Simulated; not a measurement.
We consider antifluorite Na2Se, described by LDA (plane waves, PAW).

Run with plane-wave cutoff 520 eV, 8×8×8 k mesh, Fermi–Dirac smearing 0.01 eV, scalar-relativistic PAW data made under PBE.

The direct gap at Γ against volume; x = 100 ln(V/24.444 Å³). One gap is withheld.

```csv
V (Å³/atom),x,gap (eV)
22.977,-6.19,?
23.466,-4.08,2.155
23.955,-2.02,2.093
24.444,0.00,2.035
24.933,1.98,1.979
25.422,3.92,1.925
25.911,5.83,1.874
```

Fit a straight line to the rows shown, give the volume deformation potential and predict the withheld gap.

Means of the 6 rows: x̄ = 0.938, ȳ = 2.0102 eV. Σ(x − x̄)(y − ȳ) = -1.9477 and Σ(x − x̄)² = 68.720, so the slope is -0.0283 eV per unit of x, and dE_g/d ln V = -2.8 eV. At x = -6.19: 2.0102 + (-0.0283) × (-6.19 − (0.938)) = 2.212 eV. The run gives 2.219 eV, 0.007 eV above the line, as the curve bends the same way over all rows.

Spin–orbit coupling is not included.

Note: the volume lies 7 % below that of the published cell.
